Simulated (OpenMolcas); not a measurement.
# BH2O (SMILES B[O]) at 6 levels

Aim: a comparison of 6 runs (UHF/3-21G, UHF/def2-SVP, UHF/cc-pVTZ, UB3LYP/6-31G*, USVWN/def-TZVP, USVWN5/cc-pVTZ) of BH2O. 

Program for the calculation: OpenMolcas 26.06.

4 further runs of the same task are left out: 4 set aside as unsound or not needed.

## 1. The structure to begin with

BH2O: 4 atoms, total charge 0, spin state doublet. SMILES: `B[O]`. Geometry: relaxed at PBE0-D4/def2-TZVP.

Bond lengths: B1–O2 1.281 Å, B1–H3 1.211 Å, B1–H4 1.211 Å. Angles: O2–B1–H3 119.9°, O2–B1–H4 119.9°, H3–B1–H4 120.2°.

## 2. Energy and gradient at UHF/3-21G (run 1)

Contents of input.xyz:

```xyz
4

B     -0.001100    -0.010300    -0.015100
O      1.025300    -0.340800     0.676900
H     -1.052600    -0.587700     0.151600
H      0.083900     0.878500    -0.833600
```

Contents of calc.input:

```
* BH2O Hartree-Fock

&GATEWAY
 BASLIB=$CurrDir
 COORD=input.xyz
 BASIS=3-21G
 GROUP=NoSym

&SEWARD

&SCF
 UHF
 SPIN=2
 THRESHOLDS=1e-10 1e-07 1e-07 1e-05
 PRORBITALS=1 2

&ALASKA
```

The basis set 3-21G is read from a file made from the Basis Set Exchange's data (not shown).

On the command line:

```console
$ export MOLCAS_MEM=1860
$ pymolcas calc.input > calc.log
```

Standard output:

```text
--- Start Module: gateway ---
[...]
--- Stop Module: gateway /rc=_RC_ALL_IS_WELL_ ---
[...]
      Basis functions           22
[...]
--- Start Module: scf ---
[...]
       Convergence after  17 Iterations
[...]
::    Total SCF energy                               -100.1423737496
[...]
      Total spin, S                                     0.5094777260
[...]
      Total electronic charge=   15.000000
      Total            charge=   -0.000000
[...]
      Dipole Moment (debye):
      Origin of the operator (angstrom)=    0.5311   -0.1816    0.3437
                   X= -7.9824E-01               Y=  2.5683E-01               Z= -5.3798E-01           Total=  9.9628E-01
      Quadrupole Moment (debye*angstrom):
[...]
--- Stop Module: scf /rc=_RC_ALL_IS_WELL_ ---
--- Start Module: alaska ---
[...]
 *              Molecular gradients               *
 **************************************************
  Irreducible representation: a
 ------------------------------------------------------------------------------------------
                              X                       Y                       Z
 ------------------------------------------------------------------------------------------
  B1                7.70013874770417E-02   -2.48384326222171E-02    5.19569952505696E-02
  O2               -6.53664432930423E-02    2.10515093785077E-02   -4.40736665760193E-02
  H3               -1.01232454684008E-02   -3.67443963070468E-03   -1.96665674814411E-04
  H4               -1.51169871560443E-03    7.46136287441668E-03   -7.68666299973808E-03
 ------------------------------------------------------------------------------------------
--- Stop Module: alaska /rc=_RC_ALL_IS_WELL_ ---
[...]
```

Run time: 2 s. Hardware: 1 thread of Arm Neoverse V1, shared host; peak memory 0.37 GiB.

## 3. Energy and gradient at UHF/def2-SVP (run 2)

Contents of mol.input:

```
&gateway
baslib
$CurrDir
coord
4
angstrom
B       -0.001100      -0.010300      -0.015100
O        1.025300      -0.340800       0.676900
H       -1.052600      -0.587700       0.151600
H        0.083900       0.878500      -0.833600
basis
def2-SVP
group
NoSym
&seward
&scf
uhf
spin
2
thresholds
1e-10 1e-07 1e-07 1e-05
prorbitals
1 1
&alaska
```

The basis set def2-SVP is read from a file made from the Basis Set Exchange's data (not shown).

On the command line:

```console
$ export MOLCAS_MEM=1860
$ pymolcas mol.input > mol.log
```

Standard output:

```text
--- Start Module: gateway ---
[...]
--- Stop Module: gateway /rc=_RC_ALL_IS_WELL_ ---
[...]
      Basis functions           38
[...]
--- Start Module: scf ---
[...]
       Convergence after  18 Iterations
[...]
::    Total SCF energy                               -100.6215577675
[...]
      Total spin, S                                     0.5085868318
[...]
      Total electronic charge=   15.000000
      Total            charge=   -0.000000
[...]
      Dipole Moment (debye):
      Origin of the operator (angstrom)=    0.5311   -0.1816    0.3437
                   X= -7.4573E-01               Y=  2.3991E-01               Z= -5.0257E-01           Total=  9.3072E-01
      Quadrupole Moment (debye*angstrom):
[...]
--- Stop Module: scf /rc=_RC_ALL_IS_WELL_ ---
--- Start Module: alaska ---
[...]
 *              Molecular gradients               *
 **************************************************
  Irreducible representation: a
 ------------------------------------------------------------------------------------------
                              X                       Y                       Z
 ------------------------------------------------------------------------------------------
  B1                3.75628859922887E-02   -1.21418506655104E-02    2.53699641261029E-02
  O2               -2.87206110439380E-02    9.25185534304829E-03   -1.93672676979419E-02
  H3               -5.48954145101943E-03    5.26660816773106E-05   -2.06181241083399E-03
  H4               -3.35273349732351E-03    2.83732924077951E-03   -3.94088401733894E-03
 ------------------------------------------------------------------------------------------
--- Stop Module: alaska /rc=_RC_ALL_IS_WELL_ ---
[...]
```

It took 2.4 s on 1 thread of Arm Neoverse V1, shared host; peak memory 0.37 GiB.

Run 3 isn't shown in full; the table further down has it.

## 4. Energy and forces at UB3LYP/6-31G(d) (Cartesian functions) (run 4)

Contents of calc.inp:

```
* BH2O Kohn-Sham DFT
&GATEWAY
BasLib=$CurrDir
BasisSet
B.6-31Gs....
B1 -0.001100 -0.010300 -0.015100 angstrom
End of Basis
BasisSet
O.6-31Gs....
O2 1.025300 -0.340800 0.676900 angstrom
End of Basis
BasisSet
H.6-31Gs....
H3 -1.052600 -0.587700 0.151600 angstrom
H4 0.083900 0.878500 -0.833600 angstrom
End of Basis
&SEWARD
GridInput
Grid=UltraFine
End of Grid
&SCF
UHF
Spin=2
KSDFT=B3LYP
Thresholds=1e-10 1e-07 1e-07 1e-05
PrOrbitals=0
&ALASKA
```

The basis set 6-31G* is read from a file made from the Basis Set Exchange's data (not shown).

On the command line:

```console
$ export MOLCAS_MEM=1860
$ pymolcas calc.inp > calc.log
```

Standard output:

```text
--- Start Module: gateway ---
[...]
--- Stop Module: gateway /rc=_RC_ALL_IS_WELL_ ---
[...]
      Basis functions           34
[...]
--- Start Module: scf ---
[...]
       Convergence after  14 Iterations
[...]
::    Total KS-DFT energy                            -101.2488338951
[...]
      Total spin, S                                     0.5036170668
[...]
      Total electronic charge=   15.000000
      Total            charge=   -0.000000
[...]
      Dipole Moment (debye):
      Origin of the operator (angstrom)=    0.5311   -0.1816    0.3437
                   X= -1.0547E+00               Y=  3.3957E-01               Z= -7.1105E-01           Total=  1.3166E+00
      Quadrupole Moment (debye*angstrom):
[...]
--- Stop Module: scf /rc=_RC_ALL_IS_WELL_ ---
[...]
--- Start Module: alaska ---
[...]
 *              Molecular gradients               *
 **************************************************
  Irreducible representation: a
 ------------------------------------------------------------------------------------------
                              X                       Y                       Z
 ------------------------------------------------------------------------------------------
  B1                4.04357507469477E-03   -1.33768315542349E-03    2.76058910104471E-03
  O2               -5.16314604502810E-03    1.66336385192301E-03   -3.48190178371688E-03
  H3                4.58685244596690E-04   -3.07414690863039E-04    4.61818943221143E-04
  H4                6.60885725743914E-04   -1.82660056313733E-05    2.59493739449335E-04
 ------------------------------------------------------------------------------------------
--- Stop Module: alaska /rc=_RC_ALL_IS_WELL_ ---
[...]
```

Run time: 11 s. Hardware: 1 thread of Arm Neoverse V1, shared host; peak memory 0.37 GiB.

Run 5 isn't shown in full; the table further down has it.

## 5. Energy and forces at USVWN5/cc-pVTZ (run 6)

Contents of run.inp:

```
* BH2O Kohn-Sham DFT
&GATEWAY
BasLib = $CurrDir
Coord
4
bohr
B     -0.00207870    -0.01946418    -0.02853486
O      1.93753620    -0.64401866     1.27915561
H     -1.98912572    -1.11059204     0.28648248
H      0.15854802     1.66012440    -1.57527570
Basis = cc-pVTZ
Group = NoSym
&SEWARD
GridInput
Grid=UltraFine
End of Grid
&SCF
UHF
Spin = 2
KSDFT = SVWN5
Thresholds = 1e-10 1e-07 1e-07 1e-05
PrOrbitals = 1 2
&ALASKA
```

The basis set cc-pVTZ is read from a file made from the Basis Set Exchange's data (not shown).

On the command line:

```console
$ export MOLCAS_MEM=1860
$ pymolcas run.inp > run.log
```

Standard output:

```text
--- Start Module: gateway ---
[...]
--- Stop Module: gateway /rc=_RC_ALL_IS_WELL_ ---
[...]
      Basis functions           88
[...]
--- Start Module: scf ---
[...]
       Convergence after  16 Iterations
[...]
::    Total KS-DFT energy                            -100.4405268583
[...]
      Total spin, S                                     0.5017719660
[...]
      Total electronic charge=   15.000000
      Total            charge=   -0.000000
[...]
      Dipole Moment (debye):
      Origin of the operator (angstrom)=    0.5311   -0.1816    0.3437
                   X= -1.4128E+00               Y=  4.5494E-01               Z= -9.5252E-01           Total=  1.7636E+00
      Quadrupole Moment (debye*angstrom):
[...]
--- Stop Module: scf /rc=_RC_ALL_IS_WELL_ ---
[...]
--- Start Module: alaska ---
[...]
 *              Molecular gradients               *
 **************************************************
  Irreducible representation: a
 ------------------------------------------------------------------------------------------
                              X                       Y                       Z
 ------------------------------------------------------------------------------------------
  B1               -2.52901844963436E-02    8.11179452539879E-03   -1.70202103432162E-02
  O2                1.57330759942464E-02   -5.06617939439602E-03    1.06073026612261E-02
  H3                7.44411082273211E-03    1.90159864530859E-03    9.09553232675053E-04
  H4                2.11299767932427E-03   -4.94721377631313E-03    5.50335444932304E-03
 ------------------------------------------------------------------------------------------
--- Stop Module: alaska /rc=_RC_ALL_IS_WELL_ ---
[...]
```

Run time: 23 s. Hardware: 1 thread of Arm Neoverse V1, shared host; peak memory 0.48 GiB.

## 6. The series

| run | level | Cartesian functions | integration grid | energy (Eh) | dipole moment (D) | HOMO energy (eV) | LUMO energy (eV) | wall time |
| --- | --- | --- | --- | --- | --- | --- | --- | --- |
| 1 | UHF/3-21G | no | – | -100.142374 | 1.00 | -13.03 | 1.86 | 2 s |
| 2 | UHF/def2-SVP | no | – | -100.621558 | 0.93 | -13.11 | 1.59 | 2.4 s |
| 3 | UHF/cc-pVTZ | no | – | -100.739536 | 0.96 | -13.11 | 1.55 | 9 s |
| 4 | UB3LYP/6-31G* (Cartesian functions) | yes | UltraFine | -101.248834 | 1.32 | -8.82 | -4.63 | 11 s |
| 5 | USVWN/def-TZVP | no | – | -100.729072 | 1.86 | -8.00 | -6.71 | 3.9 s |
| 6 | USVWN5/cc-pVTZ | no | UltraFine | -100.440527 | 1.76 | -7.52 | -6.16 | 23 s |

## 7. Results

| quantity | value |
| --- | --- |
| run 6: total energy | -100.44053 Eh |
| run 6: dipole moment | 1.76 D |
| run 6: HOMO energy (highest over α and β) | -7.52 eV |
| run 6: LUMO energy (lowest over α and β) | -6.16 eV |
| run 6: ⟨S²⟩ | 0.754 |
| run 6: largest force on an atom | 1.622 eV/Å |

In words: The dipole moment (its size) runs from 0.93 D (UHF/def2-SVP) to 1.86 D (USVWN/def-TZVP). The two ends differ in method and basis. Totals of different functionals can't be ranked against each other. All runs together took 51 s, the longest 23 s.
